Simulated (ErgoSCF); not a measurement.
# H3S+ (sulfonium): a first try and a second

Aim: a single-point energy of H3S+ (sulfonium) at UB3P86(VWN5)/pcseg-0.

The calculation is run with ErgoSCF 3.8.

9 further runs of the same task are left out: 3 that didn't finish, 6 set aside as unsound or not needed.

### Step 1. The system as given

H3S+: 4 atoms, total charge +1, spin state singlet. SMILES: `[SH3+]`. The coordinates come from a GFN2-xTB relaxation.

Bond lengths: S1–H2 1.356 Å, S1–H3 1.355 Å, S1–H4 1.355 Å. Angles: H2–S1–H3 93.7°, H2–S1–H4 93.7°, H3–S1–H4 93.7°.

### Step 2. First attempt

Input file ergo.in:

```
set_nthreads(1)
molecule_inline
S      0.56997919    -0.19069226    -0.84272337
H      1.60252555     0.53086186     1.38772038
H     -0.93380816    -1.96140344     0.23627246
H     -1.23871547     1.62123384    -0.78128837
EOF
basis = "pcseg-0"
scf.force_unrestricted = 1
scf.max_number_of_iterations = 53
tmpdir = "."
charge = 1
scf.starting_guess_disturbance = 0.1
scf.output_mulliken_pop = 1
multiplicity = 1
spin_polarization = 0
run "B3P86"
```

Run with:

```sh
ergo ergo.in
```

Output:

```text
INMA ERGO version 3.8
INMA reading input from file ergo.in
INMA S (charge=16.0) 0.569979 -0.190692 -0.842723
INMA H (charge=1.0) 1.602526 0.530862 1.387720
INMA H (charge=1.0) -0.933808 -1.961403 0.236272
INMA H (charge=1.0) -1.238715 1.621234 -0.781288
INMA  basis := pcseg-0
INMA Basis really set to pcseg-0
INMA  force_unrestricted := 1
INMA  max_number_of_iterations := 53
INMA  charge := 1
INMA  starting_guess_disturbance := 0.1
INMA  output_mulliken_pop := 1
ERMA Variable multiplicity not found.
```

The script printed:

```text
Inline main molecule with 4 atoms.
line 15: Unknown variable at 'multiplicity'
line 15: Aborted.
```

Run time: 0.02 s. Hardware: 1 thread of Arm Neoverse V2, shared host.

### Step 3. Reading the log

The program refused the input.

The telling line is `line 15: Unknown variable at 'multiplicity'`. The cause is that the input text is malformed or holds a word that the program doesn't know (`multiplicity`).

### Step 4. Try two

Input file job.ego:

```
set_nthreads(1)
molecule_inline
S  0.56997919 -0.19069226 -0.84272337
H  1.60252555 0.53086186 1.38772038
H  -0.93380816 -1.96140344 0.23627246
H  -1.23871547 1.62123384 -0.78128837
EOF
scf.output_mulliken_pop = 1
scf.force_unrestricted = 1
charge = 1
tmpdir = "."
scf.max_number_of_iterations = 150
scf.starting_guess_disturbance = 0.1
basis = "pcseg-0"
run "B3P86"
```

The basis set pcseg-0 is read from a file made from the Basis Set Exchange's data (not shown).

Run with:

```sh
ergo job.ego
```

Output:

```text
[...]
INDF Weighted mixed functional:
[...]
INSC Energy   1 =       -274.16761441119
[...]
INDE PURIFICATION CONVERGED after 21 iterations
[...]
INDE PURIFICATION CONVERGED after 21 iterations
[...]
INDE PURIFICATION CONVERGED after 26 iterations
[...]
INDE E(LUMO) - E(HOMO) <=          0.45882430913 =         12.48524555454 eV
[...]
INSC Energy  11 =       -399.13860636150  ( diff     -0.000000000005741 )
[...]
RESC CONVERGED after  11 iterations.
RESC FINAL ENERGY:       -399.13860636150
RESC FINAL <S2> =          0.00000000000
[...]
INSC SCF: dipole_moment_x [atomic units] =      -0.17987491
INSC SCF: dipole_moment_y [atomic units] =       0.06019726
INSC SCF: dipole_moment_z [atomic units] =       0.26598161
[...]
```

It took 1.2 s on 1 thread of Arm Neoverse V2, shared host; peak memory 0.26 GiB.

### Step 5. Summary of results

Level: UB3P86(VWN5)/pcseg-0.

| quantity | value |
| --- | --- |
| total energy | -399.13861 Eh |

**Reading.** Mulliken charges run from +0.01 on S1 to +0.33 on H2; they depend strongly on the basis.
